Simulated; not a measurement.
Compare A (`C=CCC=C`) with its isomer B (`CC#CCC`).

Program: an electronic-structure code. Geometries: PBE0-D4/def2-TZVP. ΔE: electronic, gas phase. CCSD(T)/CBS is the MP2 limit (def2-TZVPP, def2-QZVPP) plus CCSD(T) − MP2 in def2-TZVPP, frozen cores. Functionals use def2-TZVPP. B3LYP here is the variant with VWN-RPA as its local correlation; programs differ in this. One conformer a species, not always the lowest.

Which isomer does CCSD(T)/CBS put lower? Give the gap. (An estimate is asked.)

Computed: A, by 22.2 kJ/mol.

Give E(B) − E(A) in kJ/mol with r2SCAN-D4, CCSD(T)/def2-TZVPP, ωB97M-V, PBE-D4, LDA (SPW92), CCSD(T)/def2-SVP, B3LYP. (Estimate.)

The calculation gave: r2SCAN-D4 19.7, CCSD(T)/def2-TZVPP 22.5, ωB97M-V 20.5, PBE-D4 20.4, LDA (SPW92) 18.4, CCSD(T)/def2-SVP 21.2, B3LYP 19.0. None reverses the order clearly.

Does the order hold for the free energy at 298.15 K (harmonic terms from PBE0-D4)? (An estimate is asked.)

The calculation gave: Yes: G(B) − G(A) = +14.7 kJ/mol, for one conformer each. Modes under 60 cm⁻¹, often nearly free rotors, make the harmonic entropy too high.

Largest T1 diagnostic: 0.011.

Leaving LDA and LC-ωPBE aside and taking each functional with its dispersion term where it has one, the values, not all of them listed here, spread over 13.0 kJ/mol, from PBE-QIDH to BLYP-D4. The D4 term adds +4.2 kJ/mol with B3LYP and +2.2 kJ/mol with PBE0; it sums over pairs of atoms, weighted by their polarisabilities, and B3LYP, whose exchange is more repulsive, gets the larger term.

Wall times of runs on species here (13 atoms): BLYP-D4/def2-TZVPP single point (2 runs), 1.8 s each; r2SCAN-D4/def2-TZVPP single point (2 runs), 3.3 to 3.6 s each; wB97M-V/def2-TZVPP single point (2 runs), 7 to 8 s each; PBE0-D4/def2-TZVP vibrational analysis (2 runs), 2.6 to 2.7 min each. They ran on 4 threads of AMD EPYC 7R43 or Intel Xeon Platinum 8488C. The hosts were shared with other jobs. The program was a development build.
